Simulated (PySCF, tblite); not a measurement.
# C2H11O3+, an ion with solvent molecules as drawn: NMR shifts, interaction energy, spin-spin couplings and core binding energies, part 2 of 3

tblite 0.8.0 and PySCF 2.14.0. Atoms count from 0, parts from 1. The steps go on from the part before.

## (5) Counterpoise and decomposition: wB97M-D3(BJ)/def2-SVPD

The job: settings as JSON, then the geometry in Å.

```
{"job": {"kind": "inter", "xc": "wB97M-D3(BJ)", "basis": "def2-SVPD", "pairs": true}, "charge": 1, "multiplicity": 1, "parts": [{"atoms": "0-3", "charge": 1, "multiplicity": 1}, {"atoms": "4-9", "charge": 0, "multiplicity": 1}, {"atoms": "10-15", "charge": 0, "multiplicity": 1}]}
O      0.591068    -1.663949    -0.393529
H     -0.445439    -2.192684    -1.349879
H      0.674225    -1.846065     0.547982
H      1.242424    -0.992523    -0.622627
C     -2.484068    -2.055632    -1.774300
O     -1.137931    -2.505586    -2.026162
H     -2.458606    -0.965610    -1.684819
H     -2.875281    -2.512787    -0.857531
H     -3.089236    -2.344768    -2.638348
H     -1.044566    -3.502504    -2.354639
C     -1.003058    -5.993304    -2.067823
O     -0.998632    -4.802677    -2.861349
H     -1.602898    -6.769741    -2.558206
H     -1.465905    -5.736348    -1.109009
H      0.020556    -6.352138    -1.899112
H     -0.676637    -4.963562    -3.754108
```

With the program's defaults for keys left out, this is: wB97M-D3(BJ)/def2-SVPD interaction energy, counterpoise and uncorrected, gas phase.

The log of the run:

```text
part 1, own basis, geometry of the cluster
coarse grid: 12600 points
cycle   1  E = -76.5417494881  dE =  1.825e-01  |g| = 2.927e-01  |ddm| = 1.489e+00
cycle   2  E = -76.5524698473  dE = -1.072e-02  |g| = 2.581e-01  |ddm| = 3.455e-01
cycle   3  E = -76.5639762245  dE = -1.151e-02  |g| = 3.802e-02  |ddm| = 1.461e-01
cycle   4  E = -76.5643451210  dE = -3.689e-04  |g| = 3.854e-03  |ddm| = 3.454e-02
cycle   5  E = -76.5643500413  dE = -4.920e-06  |g| = 7.904e-04  |ddm| = 3.799e-03
final grid: 27328 points
cycle   6  E = -76.5643316555  dE = -2.620e-07  |g| = 3.863e-04  |ddm| = 8.734e-04
cycle   7  E = -76.5643316819  dE = -2.641e-08  |g| = 3.943e-04  |ddm| = 4.768e-04
cycle   8  E = -76.5643317103  dE = -2.836e-08  |g| = 5.026e-05  |ddm| = 2.062e-04
cycle   9  E = -76.5643317135  dE = -3.219e-09  |g| = 1.748e-05  |ddm| = 1.183e-04
cycle  10  E = -76.5643317139  dE = -3.708e-10  |g| = 6.392e-06  |ddm| = 4.069e-05
converged SCF energy = -76.5643317139

part 2, own basis, geometry of the cluster
coarse grid: 20248 points
cycle   1  E = -115.5933826317  dE = -5.005e-02  |g| = 5.299e-01  |ddm| = 2.399e+00
cycle   2  E = -115.5832478671  dE =  1.013e-02  |g| = 6.139e-01  |ddm| = 7.766e-01
cycle   3  E = -115.6510793775  dE = -6.783e-02  |g| = 2.772e-02  |ddm| = 3.778e-01
cycle   4  E = -115.6512523414  dE = -1.730e-04  |g| = 7.155e-03  |ddm| = 3.330e-02
cycle   5  E = -115.6512670815  dE = -1.474e-05  |g| = 2.261e-03  |ddm| = 1.162e-02
cycle   6  E = -115.6512685122  dE = -1.431e-06  |g| = 5.628e-04  |ddm| = 3.706e-03
final grid: 43904 points
cycle   7  E = -115.6512726241  dE = -1.116e-07  |g| = 4.267e-04  |ddm| = 1.672e-03
cycle   8  E = -115.6512726470  dE = -2.295e-08  |g| = 3.555e-04  |ddm| = 8.240e-04
cycle   9  E = -115.6512726738  dE = -2.672e-08  |g| = 5.002e-05  |ddm| = 3.200e-04
cycle  10  E = -115.6512726746  dE = -8.098e-10  |g| = 2.706e-05  |ddm| = 6.912e-05
converged SCF energy = -115.6512726746

part 3, own basis, geometry of the cluster
coarse grid: 20248 points
cycle   1  E = -115.6047568254  dE =  2.451e-02  |g| = 5.267e-01  |ddm| = 2.422e+00
cycle   2  E = -115.6004807182  dE =  4.276e-03  |g| = 5.813e-01  |ddm| = 7.492e-01
cycle   3  E = -115.6602517393  dE = -5.977e-02  |g| = 2.745e-02  |ddm| = 3.622e-01
cycle   4  E = -115.6604174876  dE = -1.657e-04  |g| = 6.481e-03  |ddm| = 3.146e-02
cycle   5  E = -115.6604299821  dE = -1.249e-05  |g| = 1.948e-03  |ddm| = 1.109e-02
cycle   6  E = -115.6604310029  dE = -1.021e-06  |g| = 4.899e-04  |ddm| = 3.232e-03
final grid: 43904 points
cycle   7  E = -115.6604471205  dE = -7.380e-08  |g| = 3.834e-04  |ddm| = 1.765e-03
cycle   8  E = -115.6604471381  dE = -1.752e-08  |g| = 2.957e-04  |ddm| = 7.601e-04
cycle   9  E = -115.6604471570  dE = -1.898e-08  |g| = 3.247e-05  |ddm| = 2.968e-04
cycle  10  E = -115.6604471573  dE = -2.638e-10  |g| = 1.566e-05  |ddm| = 4.813e-05
converged SCF energy = -115.6604471573

part 1, own basis, relaxed alone
coarse grid: 12600 points
cycle   1  E = -76.6394425475  dE =  3.477e-01  |g| = 2.637e-01  |ddm| = 1.568e+00
cycle   2  E = -76.6572493878  dE = -1.781e-02  |g| = 8.012e-02  |ddm| = 2.999e-01
cycle   3  E = -76.6581441009  dE = -8.947e-04  |g| = 4.166e-02  |ddm| = 6.206e-02
cycle   4  E = -76.6584324749  dE = -2.884e-04  |g| = 8.606e-03  |ddm| = 2.800e-02
cycle   5  E = -76.6584458352  dE = -1.336e-05  |g| = 6.105e-04  |ddm| = 4.604e-03
cycle   6  E = -76.6584459521  dE = -1.168e-07  |g| = 4.450e-05  |ddm| = 8.948e-04
final grid: 27328 points
cycle   7  E = -76.6584335229  dE = -2.223e-09  |g| = 4.333e-05  |ddm| = 3.316e-04
cycle   8  E = -76.6584335230  dE = -1.271e-10  |g| = 4.075e-05  |ddm| = 5.879e-05
cycle   9  E = -76.6584335233  dE = -2.729e-10  |g| = 1.995e-06  |ddm| = 2.131e-05
converged SCF energy = -76.6584335233

part 2, own basis, relaxed alone
coarse grid: 20248 points
cycle   1  E = -115.6072540320  dE =  5.691e-02  |g| = 5.187e-01  |ddm| = 2.416e+00
cycle   2  E = -115.6054010498  dE =  1.853e-03  |g| = 5.616e-01  |ddm| = 7.256e-01
cycle   3  E = -115.6608192634  dE = -5.542e-02  |g| = 2.810e-02  |ddm| = 3.493e-01
cycle   4  E = -115.6609880429  dE = -1.688e-04  |g| = 6.491e-03  |ddm| = 3.133e-02
cycle   5  E = -115.6610003740  dE = -1.233e-05  |g| = 2.045e-03  |ddm| = 1.130e-02
cycle   6  E = -115.6610014721  dE = -1.098e-06  |g| = 4.682e-04  |ddm| = 3.235e-03
final grid: 43904 points
cycle   7  E = -115.6609771710  dE = -6.608e-08  |g| = 3.527e-04  |ddm| = 1.484e-03
cycle   8  E = -115.6609771862  dE = -1.521e-08  |g| = 2.670e-04  |ddm| = 7.290e-04
cycle   9  E = -115.6609772020  dE = -1.579e-08  |g| = 2.706e-05  |ddm| = 2.701e-04
cycle  10  E = -115.6609772022  dE = -1.891e-10  |g| = 1.446e-05  |ddm| = 4.168e-05
converged SCF energy = -115.6609772022

part 3, own basis, relaxed alone: E = -115.6609772022 (as before)

cluster
final grid: 115136 points
cycle   1  E = -308.0740580955  dE = -2.395e-01  |g| = 2.052e-01  |ddm| = 1.961e+00
cycle   2  E = -308.0871803030  dE = -1.312e-02  |g| = 1.128e-01  |ddm| = 4.288e-01
cycle   3  E = -308.0895447154  dE = -2.364e-03  |g| = 4.775e-02  |ddm| = 1.234e-01
cycle   4  E = -308.0900661162  dE = -5.214e-04  |g| = 1.278e-02  |ddm| = 5.589e-02
cycle   5  E = -308.0901157007  dE = -4.958e-05  |g| = 2.957e-03  |ddm| = 2.184e-02
cycle   6  E = -308.0901175964  dE = -1.896e-06  |g| = 1.083e-03  |ddm| = 3.549e-03
cycle   7  E = -308.0901179313  dE = -3.349e-07  |g| = 2.008e-04  |ddm| = 1.604e-03
cycle   8  E = -308.0901179463  dE = -1.498e-08  |g| = 6.539e-05  |ddm| = 4.298e-04
cycle   9  E = -308.0901179479  dE = -1.568e-09  |g| = 1.537e-05  |ddm| = 1.310e-04
cycle  10  E = -308.0901179480  dE = -9.391e-11  |g| = 8.071e-06  |ddm| = 3.642e-05
converged SCF energy = -308.0901179480

part 1 in the basis of the cluster
final grid: 115136 points
cycle   1  E = -76.5651131852  dE = -7.880e-04  |g| = 4.464e-03  |ddm| = 6.630e-01
cycle   2  E = -76.5651198907  dE = -6.706e-06  |g| = 5.040e-04  |ddm| = 6.143e-02
cycle   3  E = -76.5651199951  dE = -1.044e-07  |g| = 1.037e-04  |ddm| = 6.809e-03
cycle   4  E = -76.5651199965  dE = -1.452e-09  |g| = 5.952e-05  |ddm| = 1.717e-04
cycle   5  E = -76.5651199972  dE = -6.713e-10  |g| = 3.288e-06  |ddm| = 7.312e-05
converged SCF energy = -76.5651199972

part 2 in the basis of the cluster
final grid: 115136 points
cycle   1  E = -115.6527783907  dE = -1.509e-03  |g| = 7.319e-03  |ddm| = 9.694e-01
cycle   2  E = -115.6528015052  dE = -2.311e-05  |g| = 1.342e-03  |ddm| = 1.226e-01
cycle   3  E = -115.6528023212  dE = -8.160e-07  |g| = 7.834e-04  |ddm| = 2.094e-02
cycle   4  E = -115.6528024505  dE = -1.292e-07  |g| = 2.050e-04  |ddm| = 1.625e-03
cycle   5  E = -115.6528024604  dE = -9.933e-09  |g| = 6.983e-05  |ddm| = 7.315e-04
cycle   6  E = -115.6528024619  dE = -1.527e-09  |g| = 1.310e-05  |ddm| = 2.679e-04
cycle   7  E = -115.6528024620  dE = -8.524e-11  |g| = 2.721e-06  |ddm| = 5.610e-05
converged SCF energy = -115.6528024620

part 3 in the basis of the cluster
final grid: 115136 points
cycle   1  E = -115.6617100688  dE = -1.262e-03  |g| = 6.741e-03  |ddm| = 8.637e-01
cycle   2  E = -115.6617294654  dE = -1.940e-05  |g| = 1.269e-03  |ddm| = 1.135e-01
cycle   3  E = -115.6617301002  dE = -6.349e-07  |g| = 8.220e-04  |ddm| = 1.976e-02
cycle   4  E = -115.6617302358  dE = -1.355e-07  |g| = 1.829e-04  |ddm| = 1.597e-03
cycle   5  E = -115.6617302439  dE = -8.163e-09  |g| = 5.530e-05  |ddm| = 6.711e-04
cycle   6  E = -115.6617302450  dE = -1.068e-09  |g| = 1.232e-05  |ddm| = 2.487e-04
cycle   7  E = -115.6617302451  dE = -7.338e-11  |g| = 2.576e-06  |ddm| = 4.988e-05
converged SCF energy = -115.6617302451

parts 1 and 2 in the basis of the cluster
final grid: 115136 points
cycle   1  E = -192.3701842592  dE = -1.864e-01  |g| = 2.070e-01  |ddm| = 1.662e+00
cycle   2  E = -192.3795150556  dE = -9.331e-03  |g| = 1.430e-01  |ddm| = 4.002e-01
cycle   3  E = -192.3831046071  dE = -3.590e-03  |g| = 4.093e-02  |ddm| = 1.284e-01
cycle   4  E = -192.3834958808  dE = -3.913e-04  |g| = 8.936e-03  |ddm| = 4.793e-02
cycle   5  E = -192.3835272156  dE = -3.133e-05  |g| = 2.403e-03  |ddm| = 1.868e-02
cycle   6  E = -192.3835283983  dE = -1.183e-06  |g| = 8.391e-04  |ddm| = 2.551e-03
cycle   7  E = -192.3835285983  dE = -2.000e-07  |g| = 1.225e-04  |ddm| = 1.142e-03
cycle   8  E = -192.3835286049  dE = -6.604e-09  |g| = 4.160e-05  |ddm| = 2.963e-04
cycle   9  E = -192.3835286055  dE = -6.112e-10  |g| = 9.286e-06  |ddm| = 7.897e-05
converged SCF energy = -192.3835286055

parts 1 and 3 in the basis of the cluster
final grid: 115136 points
cycle   1  E = -192.2442670731  dE = -5.893e-03  |g| = 3.192e-02  |ddm| = 1.096e+00
cycle   2  E = -192.2448970221  dE = -6.299e-04  |g| = 2.814e-02  |ddm| = 1.616e-01
cycle   3  E = -192.2451172528  dE = -2.202e-04  |g| = 7.485e-03  |ddm| = 2.674e-02
cycle   4  E = -192.2452460718  dE = -1.288e-04  |g| = 4.730e-03  |ddm| = 3.206e-02
cycle   5  E = -192.2452951221  dE = -4.905e-05  |g| = 1.654e-03  |ddm| = 2.452e-02
cycle   6  E = -192.2453031159  dE = -7.994e-06  |g| = 8.308e-04  |ddm| = 1.147e-02
cycle   7  E = -192.2453044220  dE = -1.306e-06  |g| = 3.673e-04  |ddm| = 3.893e-03
cycle   8  E = -192.2453048827  dE = -4.607e-07  |g| = 2.088e-04  |ddm| = 2.423e-03
cycle   9  E = -192.2453049825  dE = -9.978e-08  |g| = 6.390e-05  |ddm| = 1.257e-03
cycle  10  E = -192.2453049947  dE = -1.217e-08  |g| = 1.116e-05  |ddm| = 5.297e-04
cycle  11  E = -192.2453049949  dE = -2.897e-10  |g| = 2.477e-06  |ddm| = 8.086e-05
converged SCF energy = -192.2453049949

parts 2 and 3 in the basis of the cluster
final grid: 115136 points
cycle   1  E = -231.3122677469  dE = -3.154e-02  |g| = 6.487e-02  |ddm| = 1.354e+00
cycle   2  E = -231.3140601364  dE = -1.792e-03  |g| = 3.523e-02  |ddm| = 2.123e-01
cycle   3  E = -231.3143064811  dE = -2.463e-04  |g| = 2.008e-02  |ddm| = 4.967e-02
cycle   4  E = -231.3144043710  dE = -9.789e-05  |g| = 3.562e-03  |ddm| = 2.969e-02
cycle   5  E = -231.3144083791  dE = -4.008e-06  |g| = 1.227e-03  |ddm| = 6.500e-03
cycle   6  E = -231.3144088372  dE = -4.581e-07  |g| = 4.812e-04  |ddm| = 2.348e-03
cycle   7  E = -231.3144089173  dE = -8.006e-08  |g| = 1.361e-04  |ddm| = 1.073e-03
cycle   8  E = -231.3144089243  dE = -7.036e-09  |g| = 3.229e-05  |ddm| = 2.860e-04
cycle   9  E = -231.3144089252  dE = -8.893e-10  |g| = 6.210e-06  |ddm| = 1.472e-04
converged SCF energy = -231.3144089252

Interaction energy (kcal/mol)
  counterpoise     -134.859
  uncorrected      -137.125
  dispersion part    -2.790
  deformation        65.378
  binding           -69.481

Decomposition of the uncorrected value (kcal/mol)
  electrostatic     -80.343
  Pauli             106.377
  orbital          -160.369
  dispersion         -2.790

Charge of each part in the cluster: 0.733 0.113 0.154

Pairs (kcal/mol): 1-2 -105.079, 1-3 -11.876, 2-3 -1.328
  two-body sum -118.283, many-body rest -16.576
```

Wall time 1.8 min (1 thread of Arm Neoverse V2, shared host); peak memory 0.8 GiB.

Contacts at this geometry (a selection, picked against the atoms' radii; other short pairs can be missing):

| atoms | distance (Å) | kind (by distance and angle) | angle (°) |
| --- | --- | --- | --- |
| H1···O5 | 1.02 | bonding distance | – |
| H9···O11 | 1.40 | hydrogen bond | 176 |

The decomposition goes in steps from the parts' own densities: electrostatics between them unchanged, then the rise on making their orbitals orthogonal (called Pauli here; it holds the exchange-correlation between the parts too, so it can be small or negative at long range), then orbital relaxation, then the dispersion term. Charges of the parts share the cluster's density out in proportion to the parts' own densities.

The SCF energies in the log hold no dispersion term; the tabulated energies do.

The parts:

| part | SMILES | deformation (kcal/mol) | HOMO alone (eV) | charge in the cluster (e) |
| --- | --- | --- | --- | --- |
| 1 | [OH3+] | 58.91 | -23.37 | 0.733 |
| 2 | CO | 6.12 | -10.57 | 0.113 |
| 3 | CO | 0.34 | -10.57 | 0.154 |

0.80 electrons are displaced on forming the cluster; the change lies nearest to H1 17 %; O0, O5 about 13 % each; H9 11 %; H2, H3 about 6 % each.

At this geometry H1 has moved to O5 of another part (1.02 Å), so this energy is mostly that of cutting a chemical bond between strained fragments, not an intermolecular interaction.

## (6) Counterpoise and decomposition: PBE0-D3(BJ)/def2-SVPD

The job, as its differences from that of step 5:

```diff
@@ -1,2 +1,2 @@
-{"job": {"kind": "inter", "xc": "wB97M-D3(BJ)", "basis": "def2-SVPD", "pairs": true}, "charge": 1, "multiplicity": 1, "parts": [{"atoms": "0-3", "charge": 1, "multiplicity": 1}, {"atoms": "4-9", "charge": 0, "multiplicity": 1}, {"atoms": "10-15", "charge": 0, "multiplicity": 1}]}
+{"job": {"kind": "inter", "xc": "PBE0", "basis": "def2-SVPD", "disp": "d3bj"}, "charge": 1, "multiplicity": 1, "parts": [{"atoms": "0-3", "charge": 1, "multiplicity": 1}, {"atoms": "4-9", "charge": 0, "multiplicity": 1}, {"atoms": "10-15", "charge": 0, "multiplicity": 1}]}
 O      0.591068    -1.663949    -0.393529
```

Level: PBE0-D3(BJ)/def2-SVPD interaction energy, counterpoise and uncorrected, gas phase.

The log of the run:

```text
part 1, own basis, geometry of the cluster
coarse grid: 2952 points
cycle   1  E = -76.4256591164  dE =  2.665e-01  |g| = 3.857e-01  |ddm| = 1.493e+00
cycle   2  E = -76.3924041032  dE =  3.326e-02  |g| = 5.881e-01  |ddm| = 5.659e-01
cycle   3  E = -76.4593128153  dE = -6.691e-02  |g| = 2.651e-02  |ddm| = 3.282e-01
cycle   4  E = -76.4594697741  dE = -1.570e-04  |g| = 1.982e-03  |ddm| = 2.012e-02
cycle   5  E = -76.4594705260  dE = -7.519e-07  |g| = 4.974e-04  |ddm| = 1.374e-03
final grid: 27328 points
cycle   6  E = -76.4729669641  dE = -8.444e-06  |g| = 1.857e-03  |ddm| = 1.067e-02
cycle   7  E = -76.4729661598  dE =  8.043e-07  |g| = 2.817e-03  |ddm| = 2.599e-03
cycle   8  E = -76.4729676604  dE = -1.501e-06  |g| = 8.014e-05  |ddm| = 1.520e-03
cycle   9  E = -76.4729676617  dE = -1.318e-09  |g| = 2.212e-05  |ddm| = 6.796e-05
cycle  10  E = -76.4729676618  dE = -1.193e-10  |g| = 8.197e-07  |ddm| = 1.645e-05
converged SCF energy = -76.4729676618

part 2, own basis, geometry of the cluster
coarse grid: 4656 points
cycle   1  E = -115.4218685206  dE = -3.904e-02  |g| = 5.430e-01  |ddm| = 2.364e+00
cycle   2  E = -115.3221183178  dE =  9.975e-02  |g| = 9.019e-01  |ddm| = 9.663e-01
cycle   3  E = -115.4815172360  dE = -1.594e-01  |g| = 4.125e-02  |ddm| = 5.763e-01
cycle   4  E = -115.4818121466  dE = -2.949e-04  |g| = 1.602e-02  |ddm| = 4.895e-02
cycle   5  E = -115.4818710102  dE = -5.886e-05  |g| = 4.481e-03  |ddm| = 1.797e-02
cycle   6  E = -115.4818756401  dE = -4.630e-06  |g| = 2.961e-04  |ddm| = 4.516e-03
final grid: 43904 points
cycle   7  E = -115.5034292545  dE = -8.102e-06  |g| = 8.397e-03  |ddm| = 2.812e-02
cycle   8  E = -115.5034130526  dE =  1.620e-05  |g| = 1.254e-02  |ddm| = 1.484e-02
cycle   9  E = -115.5034431021  dE = -3.005e-05  |g| = 9.883e-04  |ddm| = 8.442e-03
cycle  10  E = -115.5034433273  dE = -2.252e-07  |g| = 6.933e-05  |ddm| = 8.601e-04
cycle  11  E = -115.5034433283  dE = -1.067e-09  |g| = 1.240e-05  |ddm| = 9.153e-05
cycle  12  E = -115.5034433284  dE = -4.110e-11  |g| = 2.297e-06  |ddm| = 1.712e-05
converged SCF energy = -115.5034433284

part 3, own basis, geometry of the cluster
coarse grid: 4656 points
cycle   1  E = -115.4342756270  dE =  1.941e-02  |g| = 5.408e-01  |ddm| = 2.392e+00
cycle   2  E = -115.3547450819  dE =  7.953e-02  |g| = 8.449e-01  |ddm| = 9.287e-01
cycle   3  E = -115.4912283688  dE = -1.365e-01  |g| = 4.076e-02  |ddm| = 5.459e-01
cycle   4  E = -115.4915207309  dE = -2.924e-04  |g| = 1.482e-02  |ddm| = 4.679e-02
cycle   5  E = -115.4915711889  dE = -5.046e-05  |g| = 4.237e-03  |ddm| = 1.673e-02
cycle   6  E = -115.4915752964  dE = -4.107e-06  |g| = 2.535e-04  |ddm| = 4.239e-03
final grid: 43904 points
cycle   7  E = -115.5129418209  dE = -9.758e-06  |g| = 7.173e-03  |ddm| = 3.024e-02
cycle   8  E = -115.5129325499  dE =  9.271e-06  |g| = 1.006e-02  |ddm| = 1.283e-02
cycle   9  E = -115.5129521811  dE = -1.963e-05  |g| = 8.143e-04  |ddm| = 7.032e-03
cycle  10  E = -115.5129523280  dE = -1.469e-07  |g| = 7.453e-05  |ddm| = 7.130e-04
cycle  11  E = -115.5129523292  dE = -1.202e-09  |g| = 1.082e-05  |ddm| = 7.938e-05
cycle  12  E = -115.5129523292  dE = -2.782e-11  |g| = 1.302e-06  |ddm| = 1.430e-05
converged SCF energy = -115.5129523292

part 1, own basis, relaxed alone
coarse grid: 2952 points
cycle   1  E = -76.5404271526  dE =  3.628e-01  |g| = 2.906e-01  |ddm| = 1.572e+00
cycle   2  E = -76.5444440356  dE = -4.017e-03  |g| = 2.640e-01  |ddm| = 3.369e-01
cycle   3  E = -76.5560311944  dE = -1.159e-02  |g| = 5.309e-02  |ddm| = 1.680e-01
cycle   4  E = -76.5565118629  dE = -4.807e-04  |g| = 4.287e-03  |ddm| = 2.880e-02
cycle   5  E = -76.5565148975  dE = -3.035e-06  |g| = 1.001e-04  |ddm| = 2.382e-03
final grid: 27328 points
cycle   6  E = -76.5692533059  dE = -1.103e-05  |g| = 1.028e-03  |ddm| = 1.127e-02
cycle   7  E = -76.5692532851  dE =  2.087e-08  |g| = 1.080e-03  |ddm| = 1.215e-03
cycle   8  E = -76.5692534841  dE = -1.990e-07  |g| = 1.165e-04  |ddm| = 6.380e-04
cycle   9  E = -76.5692534864  dE = -2.364e-09  |g| = 1.162e-05  |ddm| = 6.615e-05
cycle  10  E = -76.5692534865  dE = -2.539e-11  |g| = 7.878e-07  |ddm| = 7.714e-06
converged SCF energy = -76.5692534865

part 2, own basis, relaxed alone
coarse grid: 4656 points
cycle   1  E = -115.4366530919  dE =  4.627e-02  |g| = 5.349e-01  |ddm| = 2.395e+00
cycle   2  E = -115.3635910026  dE =  7.306e-02  |g| = 8.220e-01  |ddm| = 9.094e-01
cycle   3  E = -115.4922592950  dE = -1.287e-01  |g| = 3.965e-02  |ddm| = 5.332e-01
cycle   4  E = -115.4925367102  dE = -2.774e-04  |g| = 1.353e-02  |ddm| = 4.360e-02
cycle   5  E = -115.4925777505  dE = -4.104e-05  |g| = 4.292e-03  |ddm| = 1.542e-02
cycle   6  E = -115.4925819805  dE = -4.230e-06  |g| = 2.630e-04  |ddm| = 4.228e-03
final grid: 43904 points
cycle   7  E = -115.5138300744  dE = -9.425e-06  |g| = 6.777e-03  |ddm| = 3.047e-02
cycle   8  E = -115.5138226945  dE =  7.380e-06  |g| = 9.268e-03  |ddm| = 1.190e-02
cycle   9  E = -115.5138393160  dE = -1.662e-05  |g| = 7.567e-04  |ddm| = 6.503e-03
cycle  10  E = -115.5138394421  dE = -1.261e-07  |g| = 6.502e-05  |ddm| = 6.489e-04
cycle  11  E = -115.5138394430  dE = -9.096e-10  |g| = 9.986e-06  |ddm| = 6.969e-05
converged SCF energy = -115.5138394430

part 3, own basis, relaxed alone: E = -115.5138394430 (as before)

cluster
final grid: 115136 points
cycle   1  E = -307.6950297313  dE = -2.424e-01  |g| = 2.433e-01  |ddm| = 2.136e+00
cycle   2  E = -307.7011477231  dE = -6.118e-03  |g| = 2.142e-01  |ddm| = 5.611e-01
cycle   3  E = -307.7096513283  dE = -8.504e-03  |g| = 6.439e-02  |ddm| = 2.078e-01
cycle   4  E = -307.7103622310  dE = -7.109e-04  |g| = 8.433e-03  |ddm| = 5.355e-02
cycle   5  E = -307.7103723411  dE = -1.011e-05  |g| = 5.394e-03  |ddm| = 1.054e-02
cycle   6  E = -307.7103775689  dE = -5.228e-06  |g| = 9.530e-04  |ddm| = 4.309e-03
cycle   7  E = -307.7103777430  dE = -1.741e-07  |g| = 1.705e-04  |ddm| = 1.012e-03
cycle   8  E = -307.7103777496  dE = -6.638e-09  |g| = 4.698e-05  |ddm| = 2.066e-04
cycle   9  E = -307.7103777501  dE = -5.059e-10  |g| = 9.453e-06  |ddm| = 5.332e-05
converged SCF energy = -307.7103777501

part 1 in the basis of the cluster
final grid: 115136 points
cycle   1  E = -76.4737867859  dE = -8.253e-04  |g| = 1.727e-03  |ddm| = 7.172e-01
cycle   2  E = -76.4737876141  dE = -8.281e-07  |g| = 4.289e-04  |ddm| = 2.158e-02
cycle   3  E = -76.4737875884  dE =  2.563e-08  |g| = 5.722e-04  |ddm| = 1.036e-03
cycle   4  E = -76.4737876489  dE = -6.043e-08  |g| = 2.541e-05  |ddm| = 3.485e-04
cycle   5  E = -76.4737876490  dE = -1.251e-10  |g| = 2.127e-06  |ddm| = 2.156e-05
converged SCF energy = -76.4737876490

part 2 in the basis of the cluster
final grid: 115136 points
cycle   1  E = -115.5049145933  dE = -1.474e-03  |g| = 3.215e-03  |ddm| = 9.734e-01
cycle   2  E = -115.5049178269  dE = -3.234e-06  |g| = 1.338e-03  |ddm| = 4.444e-02
cycle   3  E = -115.5049180452  dE = -2.183e-07  |g| = 9.197e-04  |ddm| = 3.260e-03
cycle   4  E = -115.5049182078  dE = -1.626e-07  |g| = 2.601e-04  |ddm| = 9.727e-04
cycle   5  E = -115.5049182199  dE = -1.209e-08  |g| = 5.936e-05  |ddm| = 2.599e-04
cycle   6  E = -115.5049182207  dE = -7.995e-10  |g| = 4.444e-06  |ddm| = 6.349e-05
converged SCF energy = -115.5049182207

part 3 in the basis of the cluster
final grid: 115136 points
cycle   1  E = -115.5141693577  dE = -1.215e-03  |g| = 3.025e-03  |ddm| = 8.480e-01
cycle   2  E = -115.5141721025  dE = -2.745e-06  |g| = 1.393e-03  |ddm| = 3.543e-02
cycle   3  E = -115.5141723432  dE = -2.407e-07  |g| = 9.257e-04  |ddm| = 3.214e-03
cycle   4  E = -115.5141725026  dE = -1.594e-07  |g| = 2.326e-04  |ddm| = 8.879e-04
cycle   5  E = -115.5141725124  dE = -9.784e-09  |g| = 4.984e-05  |ddm| = 2.114e-04
cycle   6  E = -115.5141725130  dE = -5.824e-10  |g| = 4.043e-06  |ddm| = 5.033e-05
converged SCF energy = -115.5141725130

Interaction energy (kcal/mol)
  counterpoise     -138.349
  uncorrected      -140.560
  dispersion part    -1.866
  deformation        67.441
  binding           -70.908

Decomposition of the uncorrected value (kcal/mol)
  electrostatic     -80.042
  Pauli             103.067
  orbital          -161.719
  dispersion         -1.866

Charge of each part in the cluster: 0.728 0.115 0.157
```

Wall time 25 s (1 thread of Arm Neoverse V2, shared host); peak memory 0.75 GiB.

Counterpoise interaction energy: -138.3 kcal/mol.

At this geometry H1 has moved to O5 of another part (1.02 Å), so this energy is mostly that of cutting a chemical bond between strained fragments, not an intermolecular interaction.

[end of part 2 of 3]
